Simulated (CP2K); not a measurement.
# C4H12N+ (tetramethylammonium): PM6

What is the vertical ionisation energy of C4H12N+ (tetramethylammonium) at PM6? 

The results are computed with CP2K 2026.2.

7 further runs of the same task are left out: 5 that didn't finish, 2 set aside as unsound or not needed.

### 1 The molecule

C4H12N+: 17 atoms, total charge +1, spin state singlet. As SMILES, `C[N+](C)(C)C`. The shape is that of a PBE0-D4/def2-TZVP optimisation.

Bond lengths: C1–N2 1.490 Å, N2–C3 1.490 Å, N2–C4 1.490 Å, N2–C5 1.490 Å, C1–H6 1.089 Å, C1–H7 1.089 Å, C1–H8 1.089 Å, C3–H9 1.089 Å, C3–H10 1.089 Å, C3–H11 1.089 Å, C4–H12 1.089 Å, C4–H13 1.089 Å, C4–H14 1.089 Å, C5–H15 1.089 Å, C5–H16 1.089 Å, C5–H17 1.089 Å. Some angles: C1–N2–C3 109.5°, C1–N2–C4 109.5°, C1–N2–C5 109.5°, C3–N2–C4 109.5°, C3–N2–C5 109.5°, C4–N2–C5 109.5°, N2–C1–H6 109.0°, N2–C1–H7 109.0°, N2–C1–H8 109.0°, N2–C3–H9 109.0°.

### 2 The energy at PM6

qs.inp reads:

```
&GLOBAL
 PROJECT qs
 RUN_TYPE ENERGY
 PRINT_LEVEL MEDIUM
&END GLOBAL

&FORCE_EVAL
 METHOD Quickstep
 &DFT
  CHARGE 1
  &QS
   METHOD PM6
   EPS_DEFAULT 1.0E-10
   &SE
    &COULOMB
     CUTOFF [angstrom] 50
     RC_RANGE [angstrom] 0
    &END COULOMB
    &EXCHANGE
     CUTOFF [angstrom] 50
     RC_RANGE [angstrom] 0
    &END EXCHANGE
   &END SE
  &END QS
  &POISSON
   PERIODIC NONE
   POISSON_SOLVER ANALYTIC
  &END POISSON
  &SCF
   SCF_GUESS ATOMIC
   EPS_SCF 1.0E-07
   MAX_SCF 50
   &OT
    MINIMIZER DIIS
    PRECONDITIONER FULL_ALL
   &END OT
   &OUTER_SCF
    EPS_SCF 1.0E-07
    MAX_SCF 8
   &END OUTER_SCF
  &END SCF
  &PRINT
   &MOMENTS
    PERIODIC F
    REFERENCE COM
    MAX_MOMENT 1
   &END MOMENTS
   &MO_CUBES
    NLUMO 5
    NHOMO -1
    WRITE_CUBE F
   &END MO_CUBES
   &HIRSHFELD OFF
   &END HIRSHFELD
  &END PRINT
 &END DFT
 &SUBSYS
  &CELL
   ABC 14.1 13.5 14
   PERIODIC NONE
  &END CELL
  &COORD
   C      6.775140     7.425115     5.692940
   N      7.009190     6.871235     7.055830
   C      8.359570     7.280785     7.533100
   C      6.929220     5.384505     7.008090
   C      5.972840     7.394535     7.989190
   H      6.836260     8.511105     5.737300
   H      7.536000     7.036935     5.018030
   H      5.786490     7.121725     5.352930
   H      8.522050     6.871175     8.528550
   H      8.408480     8.367815     7.565570
   H      9.109820     6.895015     6.845060
   H      7.100530     4.988895     8.007700
   H      7.690060     5.011225     6.324810
   H      5.940100     5.094655     6.657750
   H      6.152130     6.985465     8.981970
   H      4.990180     7.089975     7.633230
   H      6.038190     8.480835     8.017060
  &END COORD
 &END SUBSYS
&END FORCE_EVAL
```

Launch:

```console
$ OMP_NUM_THREADS=1 cp2k.psmp -i qs.inp -o qs.out
```

Log:

```text
CP2K| version string:                                       CP2K version 2026.2
[...]
 GLOBAL| Method name                                                        CP2K
[...]
 GLOBAL| Run type                                                         ENERGY
[...]
                             - Atoms:                                         17
[...]
                             - Spherical basis functions:                     32
[...]
 Number of electrons:                                                         32
[...]
     1 OT DIIS     0.15E+00    0.0     0.34980116       -22.4169410434 -2.24E+01
[...]
     8 OT DIIS     0.15E+00    0.0     0.00000008       -30.3688092111 -1.71E-11
  *** SCF run converged in     8 steps ***
  Core-core repulsion energy [eV]:                           3045.16523508872751
  Core Hamiltonian energy [eV]:                             -1299.92450903070130
  Two-electron integral energy [eV]:                        -5143.23610153651407
  Electronic energy [eV]:                                   -3871.54255979895834
  Total energy [eV]:                                         -826.37732471023105
  Atomic reference energy [eV]:                               832.37564519703665
  Heat of formation [kcal/mol]:                               138.32456745647033
[...]
 SE_DIPOLE| Moment [Debye]          0.00002191       0.00001230       0.00000274
 SE_DIPOLE| Derivative [a.u.]       0.00000000       0.00000000       0.00000000
 *** WARNING in qs_scf_post_se.F:140 :: Printing of MO cube files not ***
 *** implemented for Semi-Empirical method.                           ***
 ENERGY| Total FORCE_EVAL ( QS ) energy [hartree]            -30.368809211117139
[...]
```

Wall time 0.74 s (1 thread of Arm Neoverse V1, shared host).

### 3 Doublet [C4H12N]2+, same level

qs.inp reads:

```
&GLOBAL
   PROJECT_NAME qs
   RUN_TYPE ENERGY
   PRINT_LEVEL MEDIUM
&END
&FORCE_EVAL
   METHOD QS
   &DFT
      CHARGE 2
      MULTIPLICITY 2
      LSD T
      &QS
         METHOD PM6
         EPS_DEFAULT 1.0E-10
         &SE
            &COULOMB
               CUTOFF [angstrom] 50
               RC_RANGE [angstrom] 0
            &END
            &EXCHANGE
               CUTOFF [angstrom] 50
               RC_RANGE [angstrom] 0
            &END
         &END
      &END
      &POISSON
         PERIODIC NONE
         POISSON_SOLVER ANALYTIC
      &END
      &SCF
         SCF_GUESS ATOMIC
         EPS_SCF 1.0E-07
         MAX_SCF 40
         &OT ON
            MINIMIZER CG
            PRECONDITIONER FULL_SINGLE_INVERSE
            LINESEARCH 3PNT
         &END
         &OUTER_SCF
            EPS_SCF 1.0E-07
            MAX_SCF 10
         &END
      &END
      &PRINT
         &MOMENTS
            PERIODIC F
            REFERENCE COM
            MAX_MOMENT 1
         &END
         &MO_CUBES
            NLUMO 5
            NHOMO -1
            WRITE_CUBE F
         &END
         &HIRSHFELD OFF
         &END
      &END
   &END
   &SUBSYS
      &CELL
         ABC [angstrom] 14.1 13.5 14
         PERIODIC NONE
      &END
      &COORD
         C      6.775140     7.425115     5.692940
         N      7.009190     6.871235     7.055830
         C      8.359570     7.280785     7.533100
         C      6.929220     5.384505     7.008090
         C      5.972840     7.394535     7.989190
         H      6.836260     8.511105     5.737300
         H      7.536000     7.036935     5.018030
         H      5.786490     7.121725     5.352930
         H      8.522050     6.871175     8.528550
         H      8.408480     8.367815     7.565570
         H      9.109820     6.895015     6.845060
         H      7.100530     4.988895     8.007700
         H      7.690060     5.011225     6.324810
         H      5.940100     5.094655     6.657750
         H      6.152130     6.985465     8.981970
         H      4.990180     7.089975     7.633230
         H      6.038190     8.480835     8.017060
      &END
   &END
&END
```

Launch:

```console
$ OMP_NUM_THREADS=1 cp2k.psmp qs.inp > qs.out
```

Log:

```text
CP2K| version string:                                       CP2K version 2026.2
[...]
 GLOBAL| Method name                                                        CP2K
[...]
 GLOBAL| Run type                                                         ENERGY
[...]
                             - Atoms:                                         17
[...]
                             - Spherical basis functions:                     32
[...]
 Number of electrons:                                                         16
[...]
     1 OT CG       0.64E-01    0.0     0.13861444       -21.8815943711 -2.19E+01
[...]
    27 OT CG       0.40E+00    0.0     0.00000008       -29.6997083410 -2.80E-12
  *** SCF run converged in    27 steps ***
  Core-core repulsion energy [eV]:                           3045.16523508872751
  Core Hamiltonian energy [eV]:                             -1279.18967091223635
  Two-electron integral energy [eV]:                        -5148.29145653990690
  Electronic energy [eV]:                                   -3853.33539918218958
  Total energy [eV]:                                         -808.17016409346229
  Atomic reference energy [eV]:                               832.37564519703665
  Heat of formation [kcal/mol]:                               558.19169900852864
[...]
 SE_DIPOLE| Moment [Debye]          1.62366496      -0.83214651      -1.41979637
 SE_DIPOLE| Derivative [a.u.]       0.00000000       0.00000000       0.00000000
 *** WARNING in qs_scf_post_se.F:140 :: Printing of MO cube files not ***
 *** implemented for Semi-Empirical method.                           ***
 ENERGY| Total FORCE_EVAL ( QS ) energy [hartree]            -29.699708340953862
[...]
```

Wall time 4.8 s (1 thread of Arm Neoverse V1, shared host).

### 4 What came out

At PM6:

| quantity | value |
| --- | --- |
| singlet C4H12N+: total energy | -30.36881 Eh |
| singlet C4H12N+: heat of formation | 138.3 kcal/mol |
| doublet [C4H12N]2+: total energy | -29.69971 Eh |
| doublet [C4H12N]2+: heat of formation | 558.2 kcal/mol |
| vertical ionisation energy (to the doublet dication) | 18.207 eV |

What this shows: Removing an electron at fixed nuclei costs 18.21 eV (420 kcal/mol).
